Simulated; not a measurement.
The input, for the program:

```yaml
crystal:
  periodic: [false, false, false]
  atoms:
    - {symbol: C, position_ang: [0.000000, 0.000000, 1.847367]}
    - {symbol: Al, position_ang: [0.000000, 0.000000, -0.054933]}
    - {symbol: N, position_ang: [0.000000, 0.000000, -1.792433]}
basis:
  gaussian: {orbitals: cc-pVDZ}
magnetization: {spin_polarized: false, initial_magnetization: 4}
correlation: {method: fic_mrcisd_q, electrons: outside_noble_gas, active_space: {window: {electrons: 10, orbitals: 11}, shells: [{species: Al, l: s, shell: 3}, {species: Al, l: p, shell: 3}, {species: C, l: s, shell: 2}, {species: C, l: p, shell: 2}, {species: "N", l: p, shell: 2}]}}
```

```sh
$ dft run in.yaml --threads 1 --pin off --events-out ev --progress --plain --max-ram 2393MiB
```

Output:

```
829 factors; integrals over basis functions are off by at most 1.8e-7 eV
mean field evaluation 1: about -9084.9413 eV, gradient 2.3e1 eV
mean field evaluation 2: about -9084.9448 eV, gradient 2.3e1 eV
mean field evaluation 4: about -9086.7034 eV, gradient 1.3e1 eV
mean field evaluation 8: about -9088.2061 eV, gradient 5.0e-1 eV
mean field evaluation 16: about -9087.5843 eV, gradient 7.0e0 eV
mean field evaluation 32: about -9079.9009 eV, gradient 3.0e1 eV
mean field evaluation 64: about -9085.6285 eV, gradient 1.2e0 eV
mean field evaluation 96: about -9086.6690 eV, gradient 6.3e0 eV
mean field evaluation 128: about -9088.2096 eV, gradient 2.6e-1 eV
mean field -9088.21124134 eV, -333.9856029085 hartree, gradient 4.5e-6 eV, S^2 6.000000; 15 other end points of the search recorded, 0 dependent functions left out
reference -9088.21124134 eV, -333.9856029085 hartree; 15, 11 occupied and 31, 35 virtual orbitals, 829 factors
state -9091.11940628 eV, -334.0924759987 hartree
contracted CI cycle   1: correlation 0.00000000 eV, 0.0000000000 hartree, residual 1.93e1 eV
contracted CI cycle   2: correlation -4.72730084 eV, -0.1737251016 hartree, residual 3.22e0 eV
contracted CI cycle   3: correlation -4.87093070 eV, -0.1790034015 hartree, residual 7.66e-1 eV
contracted CI cycle   4: correlation -4.87990757 eV, -0.1793332955 hartree, residual 2.53e-1 eV
contracted CI cycle   5: correlation -4.88085063 eV, -0.1793679524 hartree, residual 8.94e-2 eV
contracted CI cycle   6: correlation -4.88096967 eV, -0.1793723268 hartree, residual 2.92e-2 eV
contracted CI cycle   7: correlation -4.88098294 eV, -0.1793728147 hartree, residual 9.54e-3 eV
contracted CI cycle   8: correlation -4.88098444 eV, -0.1793728698 hartree, residual 3.33e-3 eV
contracted CI cycle   9: correlation -4.88098462 eV, -0.1793728762 hartree, residual 1.21e-3 eV
state -9091.11940628 eV, -334.0924759987 hartree; corrected -9096.37762824 eV, -334.2857120917 hartree
Total energy: -9096.37762824 eV, -334.2857120917 hartree
Checks for a lower state left out: starts, orbital_swaps
```

Natural occupations: 1.9813 1.9289 1.9142 1.0051 1.0033 0.9976 0.9824 0.0802 0.0701 0.0248 0.0121.

Ran on 1 thread of Arm Neoverse V1, shared host: 24 s wall, 0.93 GiB peak host memory.
